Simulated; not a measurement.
# How far each method lies from UCCSDT(Q) for HB–O–Ge⁺, doublet

Geometry: that of the HB–O–Ge, singlet, kept fixed.

| atom | x (Å) | y (Å) | z (Å) |
| --- | --- | --- | --- |
| B | 0.0000 | -0.2160 | 0.8529 |
| O | 0.0000 | -0.1619 | -0.4000 |
| Ge | 0.0000 | -0.1001 | -2.2677 |
| H | 0.0000 | 0.4781 | 1.8148 |

Basis cc-pVTZ. Correlated methods freeze the noble-gas cores and the filled d shells of p-block atoms, which leaves 13 electrons in 101 orbitals. R marks a restricted (for open shells ROHF) determinant, U an unrestricted one. No spin–orbit coupling is included, and no scalar relativity.

Full CI isn't at hand for all of this; UCCSDT(Q) serves as the reference, and is uncertain by about the last step of the cluster series. The frozen core follows each run's orbitals, which can shift R against U totals by a few meV for light atoms and by up to 0.1 eV past Ca.

* UHF ⟨S²⟩: 0.769
* T1 diagnostic (RCCSD): 0.0291
* largest doubles amplitude (RCCSD): 0.089
* T1 diagnostic (UCCSD): 0.0270

| level | E − E(UHF) (eV) |
| --- | --- |
| UMP2 | -10.0695 |
| UCCSD | -10.5622 |
| UCCSD(T) | -11.0141 |

**Question.** Estimate how far UCCSDT(Q) in cc-pVTZ lies from UCCSD(T). The table doesn't fix it; the size of (T) and the diagnostics are the guide.

**Answer.** UCCSDT(Q) in cc-pVTZ lies 1.62 mEh below UCCSD(T), which is 10 % of the (T) step (-16.61 mEh). The diagnostics are small and the rest is a small part of (T), but (T) is large here. The miss exceeds 1 kcal/mol.

The other levels:

```csv
level,E − E(UCCSDT(Q)) (mEh),wall time
UCCSDT,0.99,–
```

Run but not shown, since their state, orbitals or frozen core can't be matched to the reference's or they repeat it: RHF, RMP2, RCCSD, RCCSD(T), BCCD(T), RCCSDT, RCCSDT(Q).
